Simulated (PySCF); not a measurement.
**Core binding energy against partial charge**

Compound: 1-methylpyrrole, C5H7N.
Atom-mapped SMILES: `[CH3:1][n:2]1[cH:3][cH:4][cH:5][cH:6]1`

Binding energies: PySCF, delta-SCF UKS SCAN, pcX-2 on the ionised atom, pcseg-1 elsewhere, spin-free X2C. Charges: PBE0/pcSseg-1 ground-state density, for the ionised atom.

| atom | environment | C 1s (eV) | Mulliken (e) | IAO (e) | Hirshfeld (e) | ESP (e) |
| --- | --- | --- | --- | --- | --- | --- |
| C4 | aromatic CH carbon | 289.50 | -0.177 | -0.225 | -0.105 | -0.221 |
| C3 | aromatic CH next to a ring nitrogen | 290.34 | +0.148 | -0.130 | -0.044 | -0.349 |
| C1 | N-methyl carbon | 292.17 | -0.041 | -0.308 | -0.050 | -0.434 |

Problem. Give the correlation coefficient and slope of binding energy on charge for each scheme.

Solution. Hirshfeld: r = 0.68, slope 27.4 eV per e; Mulliken: r = 0.22, slope 1.8 eV per e; IAO: r = -0.64, slope -9.8 eV per e; ESP: r = -0.95, slope -12.0 eV per e. Hirshfeld charges have the highest r, on only 3 points.

Problem. The point-charge model writes a binding energy as kq + V + constant, with V the potential of the other atoms' charges at the site. What does it give with the Mulliken charges?

Solution. V = Σ 14.40 eV Å × q/r over all other atoms: +0.40 eV at C4, -4.41 eV at C3, +0.57 eV at C1. Fitting binding energy − V to q gives k = 17.3 eV per e and leaves an rms residual of 0.07 eV, against 1.09 eV for the fit on q alone. The model has no term for differences in relaxation between sites.

Geometry: GFN2-xTB; no solvent, vibrations or thermal averaging.

Cost: of two timed runs behind this (inputs of 13 atoms), the shorter took 18 s of wall time and the longer 35 s, on one thread (processor not recorded). Of these: PBE0/pcSseg-1 NMR shielding, 18 s.
